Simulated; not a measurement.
Input file for the program: R-CCSD(T)/aug-cc-pV(D+d)Z on H2O (SMILES O) with ghost functions, monomers drawn apart or pushed together. Files ending in .json are basis or fitting sets from the Basis Set Exchange.

Input:
```yaml
crystal:
  periodic: [false, false, false]
  atoms:
    - {symbol: O, position_ang: [0.15681401, -0.83836380, 2.97936406]}
    - {symbol: H, position_ang: [-0.70823566, -0.93996223, 3.39697785]}
    - {symbol: H, position_ang: [0.70490642, -0.29374239, 3.55903131]}
basis:
  gaussian:
    orbitals: aug-cc-pV_D+d_Z.json
    ghost_atoms:
      - {symbol: Al, position_ang: [-0.02131263, 0.21827211, 0.32568648]}
      - {symbol: H, position_ang: [0.60329896, -0.93480702, -0.56573406]}
      - {symbol: H, position_ang: [-1.60833495, 0.38573284, 0.33738105]}
      - {symbol: H, position_ang: [0.86874100, 1.50996026, 0.61918682]}
magnetization: {spin_polarized: false}
correlation: {method: ccsd_t, electrons: outside_noble_gas}
scf: {lower_state_search: off}
```

The head of its log:

```
WARN dft: RAYON_NUM_THREADS=2 ignored (pool sized by the plan → 2); use --threads N
Functional definition: HF
these checks for a lower state are left out or cut short: stability, starts, cluster_reference, orbital_swaps, neighbouring_geometries, increment
integrals: 0.11 GiB planned
818 factors; integrals over basis functions are off by at most 8.0e-4 eV
mean field: 0.13 GiB planned
mean field evaluation 1: about -2067.3038 eV, gradient 3.3e1 eV
mean field evaluation 2: about -2067.3032 eV, gradient 3.3e1 eV
mean field evaluation 4: about -2069.1662 eV, gradient 1.5e0 eV
mean field evaluation 8: about -2069.1740 eV, gradient 6.0e-4 eV
mean field -2069.17401084 eV, -76.0407423620 hartree, gradient 2.3e-6 eV, S^2 0.000000; 0 other end points of the search recorded, 0 dependent functions left out
1 core orbitals not correlated
reference -2069.17401084 eV, -76.0407423620 hartree; 4, 4 occupied and 95, 95 virtual orbitals, 818 factors
```

What total energy does the run end on?

-76.2740 hartree (reference determinant -76.0407, T1 diagnostic 0.012).
